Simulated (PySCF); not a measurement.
# One shape, several levels: PH3 (SMILES P)

Aim: a comparison of 6 runs (UPBE0/6-31G, wB97X-V/6-31G, NEVPT2(2,2)/6-31G, NEVPT2(8,7)/6-31G, CISD/6-31G, FCI/6-31G) of PH3. 

The calculation is run with PySCF 2.14.0.

4 further runs of the same task are left out: 4 set aside as unsound or not needed.

**1. Starting point**

PH3 has 4 atoms, charge 0, and is taken as a singlet. As SMILES, `P`. The P1–H3 distance was set to 2.556 Å, away from the relaxed value. At this shape a bond of the SMILES string is far longer than usual.

Bond lengths: P1–H2 1.420 Å, P1–H4 1.420 Å. Angles: H2–P1–H4 93.1°.

**2. The energy at UPBE0/6-31G (run 1)**

Contents of calc.py:

```python
from pyscf import gto, dft

system = gto.M(
    atom=[
    ('P', (1.427218, -0.057296, -0.553284)),
    ('H', (1.712118, 0.235204, 0.806516)),
    ('H', (-1.005500, -0.663000, -0.057200)),
    ('H', (1.109918, 1.292704, -0.857384)),
],
    max_memory=1860,
    basis='6-31g',
    verbose=3,
)

mf = dft.UKS(system, xc='pbe0')
mf.grids.level = 5
mf.conv_tol = 1e-10
mf.kernel()
if not mf.converged:
    mf = mf.newton().run(mf.mo_coeff, mf.mo_occ)
for _ in range(3):
    mo, _, stable, _ = mf.stability(return_status=True)
    if stable:
        break
    mf.kernel(mf.make_rdm1(mo, mf.mo_occ))

e_final = mf.e_tot
print('E = %.10f Eh' % e_final)
```

On the command line:

```sh
$ OMP_NUM_THREADS=1 python calc.py
```

Log:

```text
converged SCF energy = -342.83045832875  <S^2> = 3.5864645e-12  2S+1 = 1
<class 'pyscf.dft.uks.UKS'> wavefunction has an internal instability
converged SCF energy = -342.837996522042  <S^2> = 0.56495357  2S+1 = 1.8054956
<class 'pyscf.dft.uks.UKS'> wavefunction is stable in the internal stability analysis
E = -342.8379965220 Eh
```

Run time: 12 s. Hardware: 1 thread of Arm Neoverse V1, shared host; peak memory 0.33 GiB.

**3. The energy at wB97X-V/6-31G (run 2)**

Contents of calc.py:

```python
from pyscf import gto, dft

molecule = gto.Mole()
molecule.atom = '''
P      1.427218    -0.057296    -0.553284
H      1.712118     0.235204     0.806516
H     -1.005500    -0.663000    -0.057200
H      1.109918     1.292704    -0.857384
'''
molecule.verbose = 3
molecule.basis = '6-31g'
molecule.max_memory = 1860
molecule.build()

ks = dft.RKS(molecule)
ks.xc = 'wb97x-v'
ks.grids.level = 5
ks.conv_tol = 1e-10
ks.nlcgrids.level = 1
ks.kernel()
if not ks.converged:
    ks = ks.newton().run(ks.mo_coeff, ks.mo_occ)

etot = ks.e_tot
print(f'total energy: {etot:.8f} hartree')
```

On the command line:

```sh
$ OMP_NUM_THREADS=1 python calc.py
```

Log:

```text
converged SCF energy = -342.896643503153
total energy: -342.89664350 hartree
```

Run time: 9.9 s. Hardware: 1 thread of Arm Neoverse V1, shared host; peak memory 0.18 GiB.

Run 3 isn't shown in full; the table further down has it.

**4. The energy at NEVPT2(8,7)/6-31G (run 4)**

Contents of input.xyz:

```xyz
4

P      1.427218    -0.057296    -0.553284
H      1.712118     0.235204     0.806516
H     -1.005500    -0.663000    -0.057200
H      1.109918     1.292704    -0.857384
```

Contents of job.py:

```python
import numpy
from pyscf import gto, scf, mp, mcscf, mrpt

molecule = gto.Mole()
molecule.atom = 'input.xyz'
molecule.verbose = 3
molecule.max_memory = 1860
molecule.basis = '6-31g'
molecule.spin = 0
molecule.build()

hf = molecule.RHF()
hf.conv_tol = 1e-10
hf.kernel()
if not hf.converged:
    hf = hf.newton().run(hf.mo_coeff, hf.mo_occ)

pt = mp.MP2(scf.addons.convert_to_uhf(hf)).run()
noons, natorbs = mcscf.addons.make_natural_orbitals(pt)
print('natural occupations', numpy.round(noons[:40], 4))
cas = mcscf.CASSCF(hf, 7, 8)
cas.fix_spin_(ss=0.0)
cas.natorb = True
cas.kernel(natorbs)
e_pt2 = mrpt.NEVPT(cas).kernel()
e_final = cas.e_tot + e_pt2
print('Final energy', e_final)
```

On the command line:

```sh
$ OMP_NUM_THREADS=1 python job.py
```

Log:

```text
converged SCF energy = -342.266069016036
E(UMP2) = -342.354533835989  E_corr = -0.0884648199532497
E(SCS-UMP2) = -342.364770955629  E_corr = -0.0987019395928381
natural occupations [2.0000e+00 1.9999e+00 1.9999e+00 1.9998e+00 1.9998e+00 1.9882e+00
 1.9801e+00 1.9797e+00 1.9136e+00 8.6100e-02 1.8400e-02 1.4600e-02
 7.4000e-03 3.7000e-03 3.3000e-03 3.0000e-03 9.0000e-04 8.0000e-04
 7.0000e-04]
CASSCF energy = -342.372118716800
CASCI E = -342.372118716800  E(CI) = -13.4142411057040  S^2 = 0.0000000
Sr    (-1)',   E = -0.01054671103584
Si    (+1)',   E = -0.00009756671659
Sijrs (0)  ,   E = -0.00084554021645
Sijr  (+1) ,   E = -0.00132804900778
Srsi  (-1) ,   E = -0.00024169296422
Srs   (-2) ,   E = -0.00902174592560
Sij   (+2) ,   E = -0.00048693838033
Sir   (0)' ,   E = -0.00042236613372
Nevpt2 Energy = -0.022990610380534
Final energy -342.39510932718025
```

Run time: 1.3 s. Hardware: 1 thread of Arm Neoverse V1, shared host; peak memory 0.12 GiB.

Run 5 isn't shown in full; the table further down has it.

**5. A single-point energy at FCI/6-31G (run 6)**

Contents of geometry.xyz:

```xyz
4

P      1.427218    -0.057296    -0.553284
H      1.712118     0.235204     0.806516
H     -1.005500    -0.663000    -0.057200
H      1.109918     1.292704    -0.857384
```

Contents of input.py:

```python
from pyscf import gto, scf, mcscf
from pyscf import fci

molecule = gto.M(
    atom='geometry.xyz',
    verbose=4,
    spin=0,
    charge=0,
    basis='6-31g',
    max_memory=1860,
)

mf = scf.RHF(molecule)
mf.conv_tol = 1e-10
mf.kernel()
if not mf.converged:
    mf = mf.newton().run(mf.mo_coeff, mf.mo_occ)

cas = mcscf.CASCI(mf, mf.mo_coeff.shape[-1] - 5, (molecule.nelec[0] - 5, molecule.nelec[1] - 5))  # full CI above the frozen core
cas.fcisolver = fci.direct_spin0.FCI(molecule)  # even spin states alone
cas.kernel()
print('<S^2> = %.4f' % cas.fcisolver.spin_square(cas.ci, cas.ncas, cas.nelecas)[0])
e_tot = cas.e_tot
print(f'total energy: {e_tot:.8f} hartree')
```

On the command line:

```sh
$ OMP_NUM_THREADS=1 python input.py
```

Log:

```text
PySCF version 2.14.0

[... 56 lines left out ...]
converged SCF energy = -342.266069016036
[... 1 line left out ...]
******** <class 'pyscf.mcscf.casci.CASCI'> ********
CAS (4e+4e, 14o), ncore = 5, nvir = 0
natorb = False
canonicalization = True
sorting_mo_energy = False
******** <class 'pyscf.fci.direct_spin0.FCISolver'> ********
max. cycles = 100
conv_tol = 1e-10
davidson only = False
linear dependence = 1e-14
level shift = 0.001
max iter space = 12
nroots = 1
pspace_size = 400
spin = None
Density matrix diagonal elements [1.98047364 1.96078632 1.9556625  1.66537847 0.32752651 0.0301191
 0.02331594 0.00787357 0.00835382 0.01232981 0.00824236 0.00616913
 0.00658582 0.007183  ]
CASCI converged
CASCI E = -342.398925189595  E(CI) = -13.4371404483893  S^2 = 0.0000000
<S^2> = 0.0000
total energy: -342.39892519 hartree
```

It took 22 s on 1 thread of Arm Neoverse V1, shared host; peak memory 0.34 GiB.

**6. The series**

```csv
run,level,follow instability,nlc grid,energy (Eh),dipole moment (D) of the reference,HOMO energy (eV),LUMO energy (eV),wall time
1,UPBE0/6-31G,yes,–,-342.837997,1.37,-7.47,-3.01,12 s
2,wB97X-V/6-31G,–,1,-342.896644,1.59,-9.53,-1.37,9.9 s
3,"NEVPT2(2,2)/6-31G",–,–,-342.384705,1.71,-9.34,-0.25,0.82 s
4,"NEVPT2(8,7)/6-31G",–,–,-342.395109,1.71,-9.34,-0.25,1.3 s
5,CISD/6-31G,–,–,-342.384706,1.71,-9.34,-0.25,0.68 s
6,FCI/6-31G,–,–,-342.398925,1.71,-9.34,-0.25,22 s
```

**7. Outcome**

| quantity | value |
| --- | --- |
| run 6: total energy | -342.39893 Eh |
| run 6: dipole moment (Hartree–Fock density) | 1.71 D |
| run 6: HOMO energy (Hartree–Fock orbitals) | -9.34 eV |
| run 6: LUMO energy (Hartree–Fock orbitals) | -0.25 eV |
| run 6: HOMO–LUMO gap (Hartree–Fock orbitals) | 9.09 eV |
| run 6: correlation energy (5 core orbitals frozen) | -132.9 mEh |

Against full CI in this basis: CISD +14.2 mEh. Totals of different functionals can't be ranked against each other. In runs 2, 5 a closed-shell determinant meets a far-stretched bond, which it describes badly. Spin contamination of the reference: run 1 ⟨S²⟩ = 0.56. All runs together took 47 s, the longest 22 s.
